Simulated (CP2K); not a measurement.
# C2H3Cl2F (1,1-dichloro-1-fluoroethane) at wB97X/6-31G(d) (spherical functions)

What is the energy change on altering one bond length of C2H3Cl2F (1,1-dichloro-1-fluoroethane) at wB97X/6-31G* (spherical functions)? 

The calculation is run with CP2K 2026.2.

2 further runs of the same task are left out: 2 that didn't finish.

**1. The structure to begin with**

C2H3Cl2F has 8 atoms, charge 0, and is taken as a singlet. As SMILES, `CC(F)(Cl)Cl`. The shape is that of a PBE0-D4/def2-TZVP optimisation.

Bond lengths: C1–C2 1.502 Å, C2–F3 1.348 Å, C2–Cl4 1.776 Å, C2–Cl5 1.776 Å, C1–H6 1.091 Å, C1–H7 1.091 Å, C1–H8 1.088 Å. Some angles: C1–C2–F3 110.1°, C1–C2–Cl4 111.1°, C1–C2–Cl5 111.1°, F3–C2–Cl4 107.6°, F3–C2–Cl5 107.6°, Cl4–C2–Cl5 109.3°, C2–C1–H6 108.9°, C2–C1–H7 108.9°, C2–C1–H8 110.1°, H6–C1–H7 109.8°.

**2. A single-point energy at wB97X/6-31G(d) (spherical functions)**

molecule.xyz reads:

```xyz
8

C     -0.133500    -0.505900     0.646300
C      0.199400     0.391300    -0.511300
F      1.523600     0.643200    -0.537400
Cl    -0.232400    -0.372700    -2.055900
Cl    -0.641100     1.950200    -0.373000
H      0.163400    -0.011800     1.572000
H      0.414900    -1.442000     0.535900
H     -1.202100    -0.709300     0.667600
```

mol.inp reads:

```
&force_eval
 method Quickstep
 &dft
  basis_set_file_name ./6_31gs.basis
  potential_file_name POTENTIAL
  &qs
   method GAPW
   eps_default 1.0E-10
  &end qs
  &mgrid
   cutoff 280
   rel_cutoff 50
   ngrids 4
  &end mgrid
  &poisson
   periodic NONE
   poisson_solver MULTIPOLE
  &end poisson
  &scf
   scf_guess ATOMIC
   eps_scf 1.0E-06
   max_scf 40
   &ot
    minimizer CG
    preconditioner FULL_SINGLE_INVERSE
    linesearch 3PNT
   &end ot
   &outer_scf
    eps_scf 1.0E-06
    max_scf 10
   &end outer_scf
  &end scf
  &xc
   &xc_functional
    &hyb_gga_xc_wb97x
    &end hyb_gga_xc_wb97x
   &end xc_functional
   &hf
    fraction 1.0
    &screening
     eps_schwarz 1.0E-10
    &end screening
    &interaction_potential
     potential_type MIX_CL
     scale_coulomb 0.157706
     scale_longrange 0.842294
     omega 0.3
    &end interaction_potential
    &memory
     max_memory 1050
    &end memory
   &end hf
  &end xc
  &print
   &moments
    periodic F
    reference COM
    max_moment 1
   &end moments
   &mo_cubes
    nlumo 5
    nhomo -1
    write_cube F
   &end mo_cubes
   &lowdin ON
   &end lowdin
   &hirshfeld OFF
   &end hirshfeld
   &mo_molden ON
    ndigits 8
    nlumo 5
   &end mo_molden
  &end print
 &end dft
 &subsys
  &cell
   abc 9.7 10.4 10.6
   periodic NONE
  &end cell
  &topology
   coord_file_name molecule.xyz
   coord_file_format XYZ
   &center_coordinates
   &end center_coordinates
  &end topology
  &kind C
   basis_set 6-31Gs
   potential ALL
   lebedev_grid 194
   radial_grid 100
  &end kind
  &kind F
   basis_set 6-31Gs
   potential ALL
   lebedev_grid 194
   radial_grid 100
  &end kind
  &kind Cl
   basis_set 6-31Gs
   potential ALL
   lebedev_grid 194
   radial_grid 100
  &end kind
  &kind H
   basis_set 6-31Gs
   potential ALL
   lebedev_grid 194
   radial_grid 100
  &end kind
 &end subsys
&end force_eval
&global
 project_name mol
 run_type ENERGY
 print_level MEDIUM
&end global
```

Started as:

```bash
$ OMP_NUM_THREADS=1 cp2k.psmp -i mol.inp -o mol.out
```

Log:

```text
CP2K| version string:                                       CP2K version 2026.2
[...]
 GLOBAL| Method name                                                        CP2K
[...]
 GLOBAL| Run type                                                         ENERGY
[...]
 DFT| Spin restricted Kohn-Sham (RKS) calculation                            RKS
 DFT| Multiplicity                                                             1
[...]
 DFT| Charge                                                                   0
[...]
 FUNCTIONAL| HYB_GGA_XC_WB97X:
[...]
 QS| Method:                                                                GAPW
[...]
 QS| Density cutoff [a.u.]:                                                140.0
[...]
 QS| Relative density cutoff [a.u.]:                                        25.0
[...]
                             - Atoms:                                          8
[...]
                             - Spherical basis functions:                     84
[...]
 Number of electrons:                                                         58
[...]
     1 OT CG       0.64E-01    5.8     0.83011120     -1071.6111182504 -1.07E+03
[...]
    18 OT CG       0.16E-02    1.1     0.00000088     -1098.1668894553 -6.82E-13
  *** SCF run converged in    18 steps ***
[...]
  Overlap energy of the core charge distribution:               0.00000280762942
  Self energy of the core charge distribution:               -564.70515759292732
  Core Hamiltonian energy:                                   -548.94648157816198
  Hartree energy:                                             137.45109515084539
  Exchange-correlation energy:                                 -8.99336686890908
  Hartree-Fock Exchange energy:                               -19.89477933758739
[...]
                     Mulliken Population Analysis
 #  Atom  Element  Kind  Atomic population                           Net charge
       1     C        1          6.498817                             -0.498817
       2     C        1          5.853086                              0.146914
       3     F        2          9.268335                             -0.268335
       4     Cl       3         17.000115                             -0.000115
       5     Cl       3         16.999973                              0.000027
       6     H        4          0.791527                              0.208473
       7     H        4          0.791697                              0.208303
       8     H        4          0.796449                              0.203551
 # Total charge                             58.000000                 -0.000000
[...]
  Dipole moment [Debye]
    X= -0.3617473E+00 Y= -0.1265815E+01 Z=  0.1659808E+01  Total=      2.1185160
[...]
 HOMO - LUMO gap [eV] :   13.503920
 ENERGY| Total FORCE_EVAL ( QS ) energy [hartree]          -1098.166889455256296
[...]
```

Wall time 6.5 min (1 thread of Arm Neoverse V1, shared host); peak memory 0.61 GiB.

**3. The distorted shape, same level**

molecule.xyz reads:

```xyz
8

C      0.875116    -2.376610     0.480337
C      1.208016    -1.479410    -0.677263
F      2.532216    -1.227510    -0.703363
Cl     0.776216    -2.243410    -2.221863
Cl    -0.641100     1.950200    -0.373000
H      1.172016    -1.882510     1.406037
H      1.423516    -3.312710     0.369937
H     -0.193484    -2.580010     0.501637
```

qs.inp reads:

```
&GLOBAL
    PROJECT_NAME qs
    RUN_TYPE ENERGY
    PRINT_LEVEL MEDIUM
&END GLOBAL

&FORCE_EVAL
    METHOD QS
    &DFT
        BASIS_SET_FILE_NAME ./6_31gs.basis
        POTENTIAL_FILE_NAME POTENTIAL
        CHARGE 0
        MULTIPLICITY 1
        &QS
            METHOD GAPW
            EPS_DEFAULT 1.0E-10
        &END QS
        # plane-wave cutoff in Ry
        &MGRID
            CUTOFF 280
            REL_CUTOFF 50
            NGRIDS 4
        &END MGRID
        # cluster boundary conditions
        &POISSON
            PERIODIC NONE
            POISSON_SOLVER MULTIPOLE
        &END POISSON
        &SCF
            SCF_GUESS ATOMIC
            EPS_SCF 1.0E-07
            MAX_SCF 100
            ADDED_MOS 3
            &DIAGONALIZATION
                ALGORITHM STANDARD
            &END DIAGONALIZATION
            &MIXING
                METHOD DIRECT_P_MIXING
                ALPHA 0.4
            &END MIXING
        &END SCF
        &XC
            &XC_FUNCTIONAL
                &HYB_GGA_XC_WB97X
                &END HYB_GGA_XC_WB97X
            &END XC_FUNCTIONAL
            &HF
                FRACTION 1.0
                &SCREENING
                    EPS_SCHWARZ 1.0E-10
                    SCREEN_ON_INITIAL_P F
                &END SCREENING
                &INTERACTION_POTENTIAL
                    POTENTIAL_TYPE MIX_CL
                    SCALE_COULOMB 0.157706
                    SCALE_LONGRANGE 0.842294
                    OMEGA 0.3
                &END INTERACTION_POTENTIAL
                &MEMORY
                    MAX_MEMORY 1050
                &END MEMORY
            &END HF
        &END XC
        # extra output
        &PRINT
            &MOMENTS
                PERIODIC F
                REFERENCE COM
                MAX_MOMENT 1
            &END MOMENTS
            &MO ON
                ENERGIES T
                OCCUPATION_NUMBERS T
                NDIGITS 6
                &EACH
                    QS_SCF 0
                &END EACH
                ADD_LAST NUMERIC
            &END MO
            &LOWDIN ON
            &END LOWDIN
            &HIRSHFELD OFF
            &END HIRSHFELD
            &MO_MOLDEN ON
                NDIGITS 8
            &END MO_MOLDEN
        &END PRINT
    &END DFT
    # structure
    &SUBSYS
        &CELL
            ABC [angstrom] 10.2 12.3 10.6
            PERIODIC NONE
        &END CELL
        &TOPOLOGY
            COORD_FILE_NAME molecule.xyz
            COORD_FILE_FORMAT XYZ
            &CENTER_COORDINATES
            &END CENTER_COORDINATES
        &END TOPOLOGY
        &KIND C
            BASIS_SET 6-31Gs
            POTENTIAL ALL
            LEBEDEV_GRID 194
            RADIAL_GRID 100
        &END KIND
        &KIND F
            BASIS_SET 6-31Gs
            POTENTIAL ALL
            LEBEDEV_GRID 194
            RADIAL_GRID 100
        &END KIND
        &KIND Cl
            BASIS_SET 6-31Gs
            POTENTIAL ALL
            LEBEDEV_GRID 194
            RADIAL_GRID 100
        &END KIND
        &KIND H
            BASIS_SET 6-31Gs
            POTENTIAL ALL
            LEBEDEV_GRID 194
            RADIAL_GRID 100
        &END KIND
    &END SUBSYS
&END FORCE_EVAL
```

Started as:

```bash
$ OMP_NUM_THREADS=1 cp2k.psmp -i qs.inp > qs.out 2>&1
```

Log:

```text
CP2K| version string:                                       CP2K version 2026.2
[...]
 GLOBAL| Method name                                                        CP2K
[...]
 GLOBAL| Run type                                                         ENERGY
[...]
 DFT| Spin restricted Kohn-Sham (RKS) calculation                            RKS
 DFT| Multiplicity                                                             1
[...]
 DFT| Charge                                                                   0
[...]
 FUNCTIONAL| HYB_GGA_XC_WB97X:
[...]
 QS| Method:                                                                GAPW
[...]
 QS| Density cutoff [a.u.]:                                                140.0
[...]
 QS| Relative density cutoff [a.u.]:                                        25.0
[...]
                             - Atoms:                                          8
[...]
                             - Spherical basis functions:                     84
[...]
 Number of electrons:                                                         58
[...]
     1 P_Mix/Diag. 0.40E+00    5.2     0.49383814     -1098.5491507314 -1.10E+03
[...]
    34 DIIS/Diag.  0.43E-07    1.3     0.00000002     -1097.9829343519 -6.82E-13
  *** SCF run converged in    34 steps ***
[...]
  Overlap energy of the core charge distribution:               0.00000279399846
  Self energy of the core charge distribution:               -564.70515759292732
  Core Hamiltonian energy:                                   -549.42024591027041
  Hartree energy:                                             137.94874378094730
  Exchange-correlation energy:                                 -8.83200921731455
  Hartree-Fock Exchange energy:                               -19.79836199863966
[...]
                     Mulliken Population Analysis
 #  Atom  Element  Kind  Atomic population                           Net charge
       1     C        1          6.561127                             -0.561127
       2     C        1          5.643733                              0.356267
       3     F        2          9.190587                             -0.190587
       4     Cl       3         16.871679                              0.128321
       5     Cl       3         17.480068                             -0.480068
       6     H        4          0.747938                              0.252062
       7     H        4          0.748796                              0.251204
       8     H        4          0.756072                              0.243928
 # Total charge                             58.000000                 -0.000000
[...]
  Dipole moment [Debye]
    X=  0.3404409E+01 Y= -0.9037674E+01 Z=  0.5819290E+00  Total=      9.6751327
 ENERGY| Total FORCE_EVAL ( QS ) energy [hartree]          -1097.982934351892254
[...]
```

It took 47 s on 1 thread of Arm Neoverse V1, shared host; peak memory 0.71 GiB.

**4. Outcome**

Level: wB97X/6-31G* (spherical functions).

```
                                                          quantity           value
                                         first shape: total energy  -1098.16689 Eh
                                        first shape: dipole moment          2.12 D
                                          first shape: HOMO energy       -11.27 eV
                                          first shape: LUMO energy         2.24 eV
                                        first shape: HOMO–LUMO gap        13.50 eV
                                     distorted shape: total energy  -1097.98293 Eh
                                    distorted shape: dipole moment          9.68 D
                                      distorted shape: HOMO energy        -8.74 eV
                                      distorted shape: LUMO energy        -4.34 eV
                                    distorted shape: HOMO–LUMO gap         4.40 eV
energy change with the C2–Cl5 bond stretched from 1.776 to 3.908 Å        5.006 eV
```

**Reading.** With the C2–Cl5 bond stretched from 1.776 to 3.908 Å the energy rises by 5.01 eV (483 kJ/mol). The first shape isn't relaxed at this level, so the change isn't measured from a minimum. A restricted reference can't describe the breaking bond well at this length.
